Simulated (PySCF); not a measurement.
## Nonlinear optical response: SMILES C#CCN(C)C, C₅H₉N

Geometry (Å), atoms numbered from 1 in this order:
```xyz
15

C     1.399   -2.566   -0.954
C     0.681   -1.767   -0.397
C    -0.175   -0.805    0.294
N    -0.479    0.370   -0.493
C     0.692    1.137   -0.836
C    -1.501    1.171    0.126
H     2.031   -3.279   -1.450
H     0.302   -0.550    1.271
H    -1.125   -1.308    0.546
H     0.417    1.951   -1.524
H     1.427    0.496   -1.344
H     1.191    1.594    0.050
H    -1.194    1.599    1.109
H    -1.769    2.010   -0.533
H    -2.409    0.570    0.291
```

Computed with PySCF 2.14.0, quadratic response CAM-B3LYP/def2-TZVPD first hyperpolarisability, Taylor convention, gas phase. Geometry: PBE0-D3(BJ)/def2-SVP.

(1) What is the first hyperpolarisability, and how does it disperse?

(2) Which lowest excitations, dipole and polarisabilities go with it?

## Answers

(1) In au, Taylor convention; the vector part is βᵢ = ⅓ Σⱼ (βᵢⱼⱼ + βⱼᵢⱼ + βⱼⱼᵢ); β∥ is 3/5 of the vector part along the dipole, the dipole points from − to +:
```
                   process  λ (nm)  β vector norm      β∥  β HRS  depolarisation ratio
           static β(0;0,0)       ∞          255.5  -114.7   94.3                  8.37
second harmonic β(−2ω;ω,ω)    1907          270.9  -121.8  100.1                  8.29
         Pockels β(−ω;ω,0)    1907          260.4  -117.0      –                     –
second harmonic β(−2ω;ω,ω)    1064          310.4  -140.1  114.9                  8.07
         Pockels β(−ω;ω,0)    1064          272.0  -122.3      –                     –
```

(2) S1 5.80 eV (f = 0.026); S2 6.28 eV (f = 0.002); S3 6.52 eV (f = 0.006); dipole 0.90 D; isotropic α 71.4 au static, 71.6 au at 1907 nm, 72.1 au at 1064 nm, 72.2 au at 953.5 nm, 74.1 au at 532 nm.

Cost: the PySCF run behind this (15 atoms in its input) needed 53 s of wall time on one thread of AMD EPYC 9R14, with a peak memory of 1.2 GiB. The host was shared, so the time is rough.
